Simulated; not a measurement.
How the smallest direct gap on the k points sampled of fluorite CdF2 moves with the method

No measured value is used here.

| level (code) | value (eV) | cell (Å³/atom) |
|---|---|---|
| LDA+SOC | (withheld) | 13.03 |
| BLYP | 3.63 | 13.03 |
| PBE+SOC | (withheld) | 13.03 |
| PBEsol+SOC | 3.34 | 13.03 |
| RPBE | 3.81 | 13.03 |
| r²SCAN+SOC | (withheld) | 13.03 |
| B3LYP (VWN-RPA form) | (withheld) | 13.57 |
| HSE06+SOC | 5.71 | 13.03 |
| r²SCAN0 | 7.02 | 13.03 |
| r²SCAN50 | 9.83 | 13.03 |
| r²SCANh | 5.38 | 13.03 |
| Hartree–Fock | 15.92 | 13.51 |

Q: Complete the blanks.

A: 
- LDA+SOC, value (eV): 3.20
- PBE+SOC, value (eV): 3.51
- r²SCAN+SOC, value (eV): 4.22
- B3LYP (VWN-RPA form), value (eV): 5.84

At these levels the smallest gap is indirect and lower: LDA+SOC 2.81, BLYP 3.15, PBE+SOC 3.10, PBEsol+SOC 2.93, RPBE 3.30, r²SCAN+SOC 3.79, B3LYP (VWN-RPA form) 5.24, HSE06+SOC 5.20, r²SCAN0 6.42, r²SCAN50 9.17, r²SCANh 4.83, Hartree–Fock 15.13 eV. Computed values are for a static lattice. Spin–orbit coupling is included only where a level's name says +SOC; with heavier elements it mostly lowers gaps and can invert bands.  Values are at the measured cell; B3LYP (VWN-RPA form) at the level's own relaxed cell; Hartree–Fock at the level's own equilibrium cell. Cutoffs and k meshes differ between the levels. The program's density-functional and Hartree–Fock values are scalar-relativistic unless marked +SOC, with PAW data made under PBE.
